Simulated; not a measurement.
Reaction (substitution at a C–O bond): `N#COC(O)O` + NH₃ → `NC(O)O` + `N#CO`

Computed with an electronic-structure code on PBE0-D4/def2-TZVP structures; ΔE is electronic, products minus reactants. CBS: MP2 limit from def2 TZ/QZ plus the TZ coupled-cluster correction, frozen cores. This one scheme is used for every species. Functionals use def2-TZVPP. One conformer a species, not always the lowest.

| species | r2SCANh energy (Eh) |
| --- | --- |
| `N#COC(O)O` | -358.35269 |
| NH₃ | -56.54562 |
| `NC(O)O` | -246.28407 |
| `N#CO` | -168.61047 |

Work out ΔE.

ΔE = (-246.28407) + (-168.61047) − (-358.35269) − (-56.54562) = 0.00377 Eh = +9.9 kJ/mol. CCSD(T)/CBS gives +2.4 kJ/mol.

Largest T1 diagnostic among the species: 0.014.

Leaving LDA and LC-ωPBE aside and taking each functional with its dispersion term where it has one, the values, not all of them listed here, spread over 10.2 kJ/mol, from PBE-QIDH to r2SCAN-D4. From BLYP to BHLYP (50 % exact exchange), in def2-TZVPP and without D4, ΔE moves by −6.3 kJ/mol. At CCSD(T), def2-SVP lies −3.3 kJ/mol from the extrapolated value and def2-TZVPP +1.5 kJ/mol.

Wall-clock times of runs on species here (4 to 9 atoms): LC-wPBE/def2-TZVPP single point (4 runs), 0.75 to 2 s each; PBE0-D4/def2-TZVP vibrational analysis (4 runs), 7.5 to 86 s each. They ran on 2 to 4 threads of AMD EPYC 7R13 or Arm Neoverse V2 (where recorded). Some hosts were shared, so the times are rough. The program was a development build.
